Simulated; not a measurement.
Diamond-structure Si was calculated with LDA (PAW).

An unreconstructed slab of the (110) face, relaxed with its symmetry kept, so that the two top atoms of each face stay at equal height and the surface chains can't buckle (which would lower the energy), has 16 atoms, two equal faces of 20.632 Å² each and an energy of -9733.3759 eV. A bulk cell of 4 atoms with the same orientation and in-plane k mesh has -2434.5901 eV. Energies are extrapolated to zero smearing.

Settings: plane-wave cutoff 500 eV, 6×8×1 k mesh (along the axes of the cell as run), gaussian smearing 0.02 eV, scalar-relativistic PAW data made under PBE.

Worked out: γ = (E_slab − N E_bulk per atom)/2A = [-9733.3759 − 16 × (-2434.5901/4)]/(2 × 20.632) = 0.1208 eV/Å². With 16.022 J/m² per eV/Å² this is 1.94 J/m², or 2.49 eV per surface cell and face.
